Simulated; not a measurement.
Frontier orbitals of C₅H₈ (`CC#CCC`).

```xyz
13

C    -1.739   -2.100    0.262
C    -0.738   -1.102   -0.066
C     0.093   -0.278   -0.343
C     1.090    0.735   -0.654
C     1.084    1.899    0.333
H    -2.505   -2.159   -0.514
H    -2.236   -1.862    1.206
H    -1.288   -3.091    0.364
H     2.081    0.269   -0.670
H     0.915    1.110   -1.668
H     0.112    2.396    0.341
H     1.288    1.548    1.347
H     1.844    2.635    0.064
```

Charge 0, multiplicity 1. Geometry: relaxed with PBE0-D4/def2-TZVP. Basis def2-TZVPP.

```json
{"functional": "PBE", "HOMO (eV)": "-5.88", "LUMO (eV)": "0.29", "gap (eV)": "6.17"}
{"functional": "r2SCAN", "HOMO (eV)": "-6.08", "LUMO (eV)": "0.80", "gap (eV)": "6.88"}
{"functional": "PBE0", "HOMO (eV)": "-7.08", "LUMO (eV)": "1.14", "gap (eV)": "8.22"}
{"functional": "HSE06 (plane-wave form)", "HOMO (eV)": "-6.68", "LUMO (eV)": "0.77", "gap (eV)": "7.45"}
{"functional": "BHLYP", "HOMO (eV)": "-8.16", "LUMO (eV)": "1.77", "gap (eV)": "9.93"}
{"functional": "ωB97X-V", "HOMO (eV)": "-9.45", "LUMO (eV)": "3.03", "gap (eV)": "12.48"}
{"functional": "ωB97M-V", "HOMO (eV)": "-9.33", "LUMO (eV)": "2.61", "gap (eV)": "11.94"}
{"functional": "HF", "HOMO (eV)": "-9.80", "LUMO (eV)": "3.68", "gap (eV)": "13.48"}
```

A quarter of exact exchange (PBE0) shifts PBE's HOMO by −1.20 eV and its LUMO by +0.85 eV; full exchange at long range (ωB97M-V) shifts them by −3.45 and +2.32 eV. The gap opens from 6.17 to 11.94 eV, since occupied levels lose self-interaction and empty ones feel all the electrons. A positive LUMO is unbound and depends on the basis.

Wall times of runs on this molecule (13 atoms): PBE0-D4/def2-TZVPP single point, 2.1 s; wB97X-V/def2-TZVPP single point, 5 s; B97M-V/def2-TZVPP single point, 5.5 s; wB97M-V/def2-TZVPP single point, 7 s; PBE0-D4/def2-TZVP relaxation, 17 s; PBE0-D4/def2-TZVP vibrational analysis, 2.7 min. They ran on 4 threads of Intel Xeon Platinum 8488C. The hosts were shared, and the program was a development build.
